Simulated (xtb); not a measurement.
# GFN1-xTB run of [PO2]+ (SMILES O=[P+]=O)

Aim: the vertical ionisation energy of [PO2]+ at GFN1-xTB, from 2 runs. 

Program for the calculation: xtb 6.7.1.

**1. The structure to begin with**

[PO2]+: 3 atoms, total charge +1, spin state singlet. As SMILES, `O=[P+]=O`. Geometry: relaxed at GFN2-xTB.

Bond lengths: O1–P2 1.407 Å, P2–O3 1.408 Å. Angles: O1–P2–O3 179.9°.

**2. Energy and one-electron properties at GFN1-xTB**

Input file .CHRG:

```
1
```

Input file .UHF:

```
0
```

Input file input.inp:

```
$cube
   step=0.4
$write
   density=true
$end
```

Input file input.xyz:

```xyz
3

O      0.79229     1.02590     0.54818
P      0.00023    -0.00021     0.00034
O     -0.79252    -1.02569    -0.54852
```

Launch:

```console
$ xtb input.xyz --sp --input input.inp --gfn 1 --parallel 1 > run.log
```

Output:

```text
* xtb version 6.7.1
[...]
          :  # basis functions                  18          :
[...]
          :  # electrons                        16          :
[...]
          :  Hamiltonian                  GFN1-xTB          :
[...]
          :  net charge                          1          :
          :  unpaired electrons                  0          :
[...]
   *** convergence criteria satisfied after 11 iterations ***
[...]
         ::                     SUMMARY                     ::
         :::::::::::::::::::::::::::::::::::::::::::::::::::::
         :: total energy             -11.403551185902 Eh    ::
         :: gradient norm              0.017984031487 Eh/a0 ::
         :: HOMO-LUMO gap              7.054859952236 eV    ::
         ::.................................................::
         :: SCC energy               -11.507279940145 Eh    ::
         :: -> electrostatic           0.205539950559 Eh    ::
         :: repulsion energy           0.104259425456 Eh    ::
         :: dispersion energy         -0.000530671214 Eh    ::
         :: halogen bond corr.         0.000000000000 Eh    ::
         :: add. restraining           0.000000000000 Eh    ::
         :: total charge               1.000000000000 e     ::
         :::::::::::::::::::::::::::::::::::::::::::::::::::::
[...]
         8        2.0000           -1.0367971             -28.2127 (HOMO)
         9                         -0.7775358             -21.1578 (LUMO)
[...]
     #   Z sym  total        # sym  WBO       # sym  WBO       # sym  WBO
 ---------------------------------------------------------------------------
     1   8 O    2.797 --     2 P    2.530     3 O    0.267
     2  15 P    5.060 --     1 O    2.530     3 O    2.530
     3   8 O    2.797 --     2 P    2.530     1 O    0.267
 ---------------------------------------------------------------------------
[...]
          | TOTAL ENERGY              -11.403551185902 Eh   |
          | GRADIENT NORM               0.017984031487 Eh/α |
          | HOMO-LUMO GAP               7.054859952236 eV   |
           -------------------------------------------------
[...]
```

Standard error:

```text
normal termination of xtb
```

Run time: 0.23 s. Hardware: 1 thread of Intel Xeon Platinum 8488C (Sapphire Rapids), shared host.

Atomic charges (e):

```csv
atom,Mulliken,CM5
O1,+0.180,+0.170
P2,+0.640,+0.661
O3,+0.180,+0.170
```

**3. Doublet [PO2]2+, same level**

Input file detailed.inp:

```
$chrg 2
$spin 1
$cube
   step=0.4
$write
   density=true
   spin density=true
$end
```

Input file mol.xyz:

```xyz
3

O      0.79229     1.02590     0.54818
P      0.00023    -0.00021     0.00034
O     -0.79252    -1.02569    -0.54852
```

Launch:

```console
$ xtb mol.xyz --sp --gfn 1 --input detailed.inp --parallel 1 > xtb.out
```

Output:

```text
* xtb version 6.7.1
[...]
          :  # basis functions                  18          :
[...]
          :  # electrons                        15          :
[...]
          :  Hamiltonian                  GFN1-xTB          :
[...]
          :  net charge                          2          :
          :  unpaired electrons                  1          :
[...]
   *** convergence criteria satisfied after 11 iterations ***
[...]
         ::                     SUMMARY                     ::
         :::::::::::::::::::::::::::::::::::::::::::::::::::::
         :: total energy             -10.176402581956 Eh    ::
         :: gradient norm              0.011910546832 Eh/a0 ::
         :: HOMO-LUMO gap              6.930407402829 eV    ::
         ::.................................................::
         :: SCC energy               -10.280131336198 Eh    ::
         :: -> electrostatic           0.749773456473 Eh    ::
         :: repulsion energy           0.104259425456 Eh    ::
         :: dispersion energy         -0.000530671214 Eh    ::
         :: halogen bond corr.         0.000000000000 Eh    ::
         :: add. restraining           0.000000000000 Eh    ::
         :: total charge               2.000000000000 e     ::
         :::::::::::::::::::::::::::::::::::::::::::::::::::::
[...]
         8        1.0855           -1.4181572             -38.5900 (HOMO)
         9                         -1.1634694             -31.6596 (LUMO)
[...]
     #   Z sym  total        # sym  WBO       # sym  WBO       # sym  WBO
 ---------------------------------------------------------------------------
     1   8 O    2.702 --     2 P    2.450     3 O    0.253
     2  15 P    4.899 --     1 O    2.450     3 O    2.449
     3   8 O    2.702 --     2 P    2.449     1 O    0.253
 ---------------------------------------------------------------------------
[...]
          | TOTAL ENERGY              -10.176402581956 Eh   |
          | GRADIENT NORM               0.011910546832 Eh/α |
          | HOMO-LUMO GAP               6.930407402829 eV   |
           -------------------------------------------------
[...]
```

Standard error:

```text
normal termination of xtb
```

Wall time 0.31 s (1 thread of Intel Xeon Platinum 8488C (Sapphire Rapids), shared host).

Atomic charges (e):

```csv
atom,Mulliken,CM5
O1,+0.623,+0.613
P2,+0.754,+0.775
O3,+0.623,+0.613
```

**4. Outcome**

At GFN1-xTB:

| quantity | value |
| --- | --- |
| singlet [PO2]+: total energy | -11.40355 Eh |
| singlet [PO2]+: HOMO energy | -28.21 eV |
| singlet [PO2]+: LUMO energy | -21.16 eV |
| singlet [PO2]+: HOMO–LUMO gap | 7.05 eV |
| singlet [PO2]+: dispersion energy | -1.39 kJ/mol |
| doublet [PO2]2+: total energy | -10.17640 Eh |
| doublet [PO2]2+: HOMO energy (partly filled) | -38.59 eV |
| doublet [PO2]2+: LUMO energy | -31.66 eV |
| doublet [PO2]2+: dispersion energy | -1.39 kJ/mol |
| vertical ionisation energy (to the doublet dication) | 33.392 eV |

What this shows: The vertical ionisation energy comes to 33.39 eV (770 kcal/mol). xTB total energies overstate such differences by several eV unless an empirical shift is taken off; none is applied here. Mulliken charges (singlet [PO2]+) run from +0.18 on O3 to +0.64 on P2. Mulliken charges (doublet [PO2]2+) run from +0.62 on O1 to +0.75 on P2.
